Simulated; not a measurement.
Consider the isomerisation: `C=C=C(C)C` → `CC=C1CC1`.

Program: an electronic-structure code. Geometries: PBE0-D4/def2-TZVP. ΔE: electronic, gas phase. CCSD(T)/CBS is the MP2 limit (def2-TZVPP, def2-QZVPP) plus CCSD(T) − MP2 in def2-TZVPP, frozen cores. Functionals use def2-TZVPP.

```csv
level,ΔE (kJ/mol),difference from CCSD(T)/CBS
PBE-D4,23.3,-7.6
PBE0-D4,16.5,-14.4
ωB97X-V,17.2,-13.7
ωB97M-V,25.9,-5.0
PBE,22.9,-8.0
HF/def2-QZVPP,36.3,5.4
MP2/def2-QZVPP,22.8,-8.1
SCS-MP2/def2-QZVPP,27.6,-3.3
HF/CBS(def2),36.4,5.5
CCSD/CBS(def2),29.3,-1.6
CCSD(T)/CBS,30.9,0
```

Largest T1 diagnostic among the species: 0.011.

In def2-TZVPP, CCSD(T) changes the Hartree–Fock value by −5.4 kJ/mol (the triples alone add +1.5 kJ/mol) and MP2 changes it by −13.5 kJ/mol. From PBE to PBE0 (25 % exact exchange), in def2-TZVPP and without D4, ΔE moves by −6.8 kJ/mol.

CCSD(T)/CBS has its own doubt, a few kJ/mol and more with outer-core shells, so smaller differences from it don't rank the levels.

Wall-clock times of runs on species here (13 atoms): PBE-D4/def2-TZVPP single point (2 runs), 1.7 to 2.6 s each; PBE0-D4/def2-TZVP vibrational analysis, 2.8 min. They ran on 4 threads of Arm Neoverse V1 or Intel Xeon 6975P-C. The hosts were shared with other jobs. The program was a development build.
